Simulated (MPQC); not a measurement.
**H3N+ (SMILES [NH3+]): UHF/6-31++G**

We compute the energy of H3N+. 

The results are computed with MPQC 2.3.1.

## 1. The molecule

H3N+ has 4 atoms, charge +1, and is taken as a doublet. SMILES: `[NH3+]`. The shape is that of a GFN2-xTB optimisation.

Bond lengths: N1–H2 1.028 Å, N1–H3 1.028 Å, N1–H4 1.028 Å. Angles: H2–N1–H3 120.0°, H2–N1–H4 120.0°, H3–N1–H4 120.0°.

## 2. A single-point energy at UHF/6-31++G

run.in

```
% job: H3N
method: UHF
charge: 1
basis: 6-31++G
checkpoint: no
symmetry: c1
memory: 1000000000
multiplicity: 2
molecule: (angstrom)
  N      0.000140    -0.000820    -0.000330
  H      0.510700    -0.238750     0.859300
  H     -0.995460    -0.239520    -0.089810
  H      0.484620     0.479080    -0.769160
```

Started as:

```console
$ mpqc run.in > run.out
```

The log of the run:

```text
MPQC: Massively Parallel Quantum Chemistry
                                   Version 2.3.1

  Using IntegralV3 by default for molecular integrals evaluation

      USCF::init: total charge = 1

      alpha = [ 5 ]
      beta  = [ 4 ]

  USCF::init: total charge = 1

  alpha = [ 5 ]
  beta  = [ 4 ]

  Molecular formula H3N

  MPQC options:
    matrixkit     = <ReplSCMatrixKit>
    restart       = no
    checkpoint    = no
    savestate     = no
    do_energy     = yes
    do_gradient   = no
    optimize      = no
    write_pdb     = no
    print_mole    = yes
    print_timings = yes

  SCF::compute: energy accuracy = 1.0000000e-06

  nuclear repulsion energy =   11.7049213083

  Projecting guess wavefunction into the present basis set

      SCF::compute: energy accuracy = 1.0000000e-06

      nuclear repulsion energy =   11.7049213083

      Starting from core Hamiltonian guess

      Using symmetric orthogonalization.
      n(basis):             8
      Maximum orthogonalization residual = 2.07367
      Minimum orthogonalization residual = 0.290844
      Beginning iterations.  Basis is STO-3G.
      iter     1 energy =  -55.0849441837 delta = 5.21739e-01
      iter     2 energy =  -55.1887884998 delta = 8.85739e-02
      iter     3 energy =  -55.2030708462 delta = 3.87374e-02
      iter     4 energy =  -55.2044440877 delta = 1.27663e-02
      iter     5 energy =  -55.2045462353 delta = 1.66407e-03
      iter     6 energy =  -55.2045936507 delta = 2.59996e-04
      iter     7 energy =  -55.2046080744 delta = 1.39569e-04
      iter     8 energy =  -55.2046082744 delta = 1.65606e-05
      iter     9 energy =  -55.2046082802 delta = 2.76838e-06

      <S^2>exact = 0.750000
      <S^2>      = 0.762447

      total scf energy =  -55.2046082802

      Projecting the guess density.

        The number of electrons in the guess density = 5
        Using symmetric orthogonalization.
        n(basis):            22
        Maximum orthogonalization residual = 6.20065
        Minimum orthogonalization residual = 0.0165365
        The number of electrons in the projected density = 4.98758

      Projecting the guess density.

        The number of electrons in the guess density = 4
        The number of electrons in the projected density = 3.99472

  Beginning iterations.  Basis is 6-31++G.
  iter     1 energy =  -55.8234963079 delta = 1.64302e-01
  iter     2 energy =  -55.8553438026 delta = 1.76035e-02
  iter     3 energy =  -55.8584516666 delta = 4.57940e-03
  iter     4 energy =  -55.8590106087 delta = 1.72446e-03
  iter     5 energy =  -55.8590926513 delta = 5.05250e-04
  iter     6 energy =  -55.8591227451 delta = 3.68272e-04
  iter     7 energy =  -55.8591258006 delta = 9.27600e-05
  iter     8 energy =  -55.8591264848 delta = 2.88251e-05
  iter     9 energy =  -55.8591266587 delta = 9.53603e-06
  iter    10 energy =  -55.8591266970 delta = 3.30783e-06
  iter    11 energy =  -55.8591262169 delta = 1.24800e-06

  <S^2>exact = 0.750000
  <S^2>      = 0.760375

  total scf energy =  -55.8591262169
Value of the MolecularEnergy:  -55.8591262169

  Function Parameters:
    value_accuracy    = 2.084955e-07 (1.000000e-06) (computed)
    gradient_accuracy = 0.000000e+00 (1.000000e-06)
    hessian_accuracy  = 0.000000e+00 (1.000000e-04)

  Molecule:
    Molecular formula: H3N
    molecule<Molecule>: (
      symmetry = c1
      unit = "angstrom"
      {  n atoms                        geometry                     }={
         1     N [    0.0001400000    -0.0008200000    -0.0003300000]
         2     H [    0.5107000000    -0.2387500000     0.8593000000]
         3     H [   -0.9954600000    -0.2395200000    -0.0898100000]
         4     H [    0.4846200000     0.4790800000    -0.7691600000]
      }
    )
    Atomic Masses:
       14.00307    1.00783    1.00783    1.00783

  Electronic basis:
    GaussianBasisSet:
      nbasis = 22
      nshell = 13
      nprim  = 26
      name = "6-31++G"
  Natural Population Analysis:
     n   atom    charge     ne(S)     ne(P)
      1    N   -0.389102  3.496593  3.892509
      2    H    0.463043  0.536957
      3    H    0.463062  0.536938
      4    H    0.462997  0.537003

  SCF Parameters:
    maxiter = 100
    density_reset_frequency = 10
    level_shift = 0.250000

  UnrestrictedSCF Parameters:
    charge = 1
    nalpha = 5
    nbeta = 4
    alpha = [ 5 ]
    beta  = [ 4 ]

                          CPU Wall
mpqc:                    0.16 0.16
  NAO:                   0.00 0.00
  calc:                  0.13 0.13
    vector:              0.13 0.13
      density:           0.00 0.00
      evals:             0.00 0.00
      extrap:            0.01 0.01
      fock:              0.10 0.10
      vector:            0.01 0.01
        density:         0.00 0.00
        evals:           0.00 0.00
        extrap:          0.00 0.00
        fock:            0.00 0.00
  input:                 0.03 0.03
```

Wall time 0.53 s (1 thread of Intel Xeon at 2.50GHz (Skylake/Cascade Lake), shared host).

## 3. Summary of results

At UHF/6-31++G:

| quantity | value |
| --- | --- |
| total energy | -55.85913 Eh |
| ⟨S²⟩ | 0.760 |
